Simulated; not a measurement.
# SiH₂O (singlet): one geometry, many settings at a displaced geometry (v2)

The task here is to estimate one member of a computed series from the others.

The runs use an electronic-structure code, Gaussian basis; the settings change from run to run.

23 further runs of the same task are left out: 8 for a known fault of the program, 7 that didn't finish, 8 set aside as unsound or not needed.

### What is computed

The geometry is a PBE0/def2-TZVP stationary point (not a proven minimum) with its atoms shifted at random (size 0.100 Å).

4 atoms, charge 0, spin multiplicity 1.

Atoms are counted from 1 here; the program's logs count them from 0.

Bond lengths: Si1–O2 1.513 Å, Si1–H3 1.470 Å, Si1–H4 1.564 Å. Angles: O2–Si1–H3 123.6°, O2–Si1–H4 123.1°, H3–Si1–H4 112.2°.

Set-up of the first run:

Input file in.yaml:

```yaml
crystal:
  periodic: [false, false, false]
  atoms:
    - {symbol: Si, position_ang: [0.059262, -0.000646, 0.485123]}
    - {symbol: O, position_ang: [-0.105612, 0.007728, -1.019082]}
    - {symbol: H, position_ang: [-0.028992, 1.206213, 1.320226]}
    - {symbol: H, position_ang: [0.054117, -1.310875, 1.338440]}
basis:
  gaussian: {orbitals: cc-pVDZ}
correlation: {active_space: {window: {electrons: 8, orbitals: 7}}}
accuracy: high
output: {forces: true}
```

Launch:

```sh
$ dft run in.yaml --threads 1 --pin off --events-out ev --progress --plain --max-ram 2393MiB
```

Steps of the session up to this table: CASSCF(8,7)/cc-pVDZ; BCCD(T) on UHF/cc-pVDZ; CCSDT/cc-pVDZ; CCSDT(Q) on RHF/cc-pVDZ.

One table of the session follows, with a row left open; its other results are not shown here.

| level | from RCCSDT(Q) (meV) |
| --- | --- |
| CASSCF(8,7)/cc-pVDZ | 5494.0 |
| BCCD(T) on UHF/cc-pVDZ | 56.0 |
| CCSDT/cc-pVDZ (on PBE0 orbitals) | ? |
| CCSDT(Q) on RHF/cc-pVDZ | 0.0 |

**Question.** Estimate the row for CCSDT/cc-pVDZ (on PBE0 orbitals).

As computed: from RCCSDT(Q) (meV): 93.9. In the column «from RCCSDT(Q) (meV)» it lies between BCCD(T) on UHF/cc-pVDZ (56.0) and CASSCF(8,7)/cc-pVDZ (5494.0).

Time and hardware: 5 timed runs behind this (inputs of 4 atoms) took 2.4 s to 2 min of wall time each (median 9.5 s), on one thread of Intel Xeon Platinum 8259CL. For example: BCCD(T)/cc-pVDZ, 2.4 s; CCSDT/cc-pVDZ, 25 s; CCSDT(Q)/cc-pVDZ (2 runs), 9.5 s to 2 min each. Each time covers all that its run computed. The hosts were shared, so the times are rough. The program was a development build.
